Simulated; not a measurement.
Molecule: sum formula H₅BSiO₆ (charge 0, singlet). 
Coordinates optimised at B3LYP-D3(BJ)/def2-TZVP:
```xyz
13

O     -1.8848    -0.6501     0.9789
B     -1.7122     0.1975    -0.1062
O     -2.7374     0.8332    -0.7531
O     -0.4533     0.4007    -0.5600
Si     1.0429    -0.0491    -0.0345
O      0.9139    -1.4211     0.8315
O      2.0201    -0.2442    -1.3246
O      1.6967     1.1267     0.8835
H     -2.7837    -0.7704     1.2934
H     -3.6208     0.6663    -0.4171
H      0.0567    -1.5507     1.2545
H      1.7650    -0.8790    -1.9979
H      2.1011     1.8712     0.4318
```
Charge 0, spin multiplicity 1.


Quantity: enthalpy of formation at 298 K (from the atomisation energy, B3LYP-D3(BJ)/def2-TZVP harmonic zero-point and thermal terms from the program, and the atoms' enthalpies of formation in the G2/97 table, which holds older values for B and Si; no spin-orbit terms, and no core term in the frozen-core levels), in eV. Valence correlation only, unless marked. Open shells are spin-unrestricted. Spin-orbit coupling is left out. No relativistic terms. The coupled-cluster limit lacks core correlation, which all-electron functionals hold. CBS(X,Y): correlation extrapolated as X^-3; Hartree-Fock from the larger set. [CCSD(T)-MP2]/basis is that difference in the basis named.

```csv
level,program,enthalpy of formation at 298 K (eV),minus last row
HF/aug-cc-pV(T+d)Z,unnamed code,-3.71,18.06
PBE-D4/def2-TZVPD,unnamed code + dftd4,-22.32,-0.55
BLYP/def2-TZVPD,unnamed code,-20.50,1.27
revPBE-D4/def2-TZVPD,unnamed code + dftd4,-20.29,1.48
PBE0-D3(BJ)/def2-TZVPD,unnamed code + dftd3,-20.61,1.16
PBE0-D4/def2-TZVP,unnamed code + dftd4,-20.60,1.17
BHLYP-D3(BJ)/def2-TZVPD,unnamed code + dftd3,-18.47,3.30
HSE06-D3(BJ)/def2-TZVPD,unnamed code + dftd3,-20.64,1.13
HSE06/def2-TZVPD,unnamed code,-20.45,1.32
B2PLYP/def2-TZVPD,unnamed code,-20.55,1.22
RPA@PBE/cc-pV(Q+d)Z,unnamed code,-17.83,3.94
MP2/STO-3G,unnamed code,-6.40,15.37
MP2/aug-cc-pV(T+d)Z,unnamed code,-22.58,-0.81
SCS-MP2/STO-3G,unnamed code,-6.53,15.24
CCSD/aug-cc-pV(D+d)Z,unnamed code,-16.02,5.75
CCSD(T)/6-31G,unnamed code,-6.97,14.80
CCSD(T)/6-31G*,unnamed code,-15.00,6.77
CCSD(T)/aug-cc-pV(D+d)Z,unnamed code,-16.78,4.99
CCSD(T)/cc-pVTZ,unnamed code,-19.54,2.23
"RI-MP2/CBS(aug-cc-pV(T+d)Z,aug-cc-pV(Q+d)Z)+[CCSD(T)-MP2]/aug-cc-pV(D+d)Z",unnamed code,-21.71,0.06
"CCSD(T)/CBS(cc-pV(T+d)Z,cc-pV(Q+d)Z)",unnamed code,-21.77,0.00
```
